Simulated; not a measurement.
## Relative stability

The two ends of one reaction step of C2H6FO (charge -1), closed shell (PBE0-D4/def2-TZVPD).

A:

F1  (0.719, -2.352, -1.674)
C2  (-0.438, 0.024, 0.462)
C3  (0.638, 0.272, -0.549)
O4  (-0.725, 1.213, 1.225)
H5  (-1.348, -0.315, -0.050)
H6  (-0.126, -0.783, 1.137)
H7  (1.565, 0.588, -0.056)
H8  (0.798, -0.695, -1.096)
H9  (0.336, 1.059, -1.249)
H10  (-1.418, 0.991, 1.851)
(Å)

B:

```csv
atom,x (Å),y (Å),z (Å)
F1,-0.0760,-1.9126,-1.3842
C2,-0.2622,-0.8924,-0.4112
C3,0.7210,0.2195,-0.5767
O4,-0.7434,1.2098,1.6924
H5,-1.2861,-0.5316,-0.5154
H6,-0.1657,-1.3611,0.5687
H7,0.4683,0.9354,0.2317
H8,1.7489,-0.1409,-0.4633
H9,0.6185,0.6958,-1.5575
H10,-1.0232,1.7778,2.4158
```

Basis: def2-TZVPPD; cores frozen in the correlated methods. B3LYP uses VWN-RPA correlation.

Question: Which structure is lower at CCSD(T), and by how much? (To be estimated.)

Answer: Computed: A, by 60.6 kJ/mol (electronic energy, against the other). By their contacts, A is a complex of C₂H₆O ([CH3][CH2][OH]) + F, total charge -1 and B is a complex of C₂H₅F ([CH3][CH2][F]) + OH, total charge -1.

All methods give the same order:

| method | E(B) − E(A) (kJ/mol) |
| --- | --- |
| SPW92 | 65.8 |
| PBE-D4 | 65.0 |
| BLYP-D4 | 60.5 |
| r2SCAN-D4 | 62.2 |
| B97M-V | 59.2 |
| PBE0-D4 | 67.8 |
| B3LYP-D4 | 63.1 |
| r2SCAN0-D4 | 65.2 |
| BHLYP-D4 | 65.3 |
| CAM-B3LYP-D4 | 65.0 |
| wB97X-V | 65.9 |
| wB97M-V | 62.8 |
| B2PLYP | 61.2 |
| PBE-QIDH | 66.7 |
| RPA on PBE | 56.7 |
| HF | 64.1 |
| MP2 | 60.6 |
| CCSD | 62.0 |
| CCSD(T) | 60.6 |

T1 diagnostic: at most 0.016.

Labels in which every atom is bracketed show which atoms are joined, not bond orders.

For scale, one of the runs: CCSD(T)/def2-TZVPPD, 256 basis functions, launched by `dft run in.yaml --threads 4 --pin off --events-out ev --progress --plain --max-ram 9574MiB`. Hardware: 4 CPU threads of a Oxide Virtual Turin-like, shared host. Wall time 87 s; peak host memory 6.2 GiB.
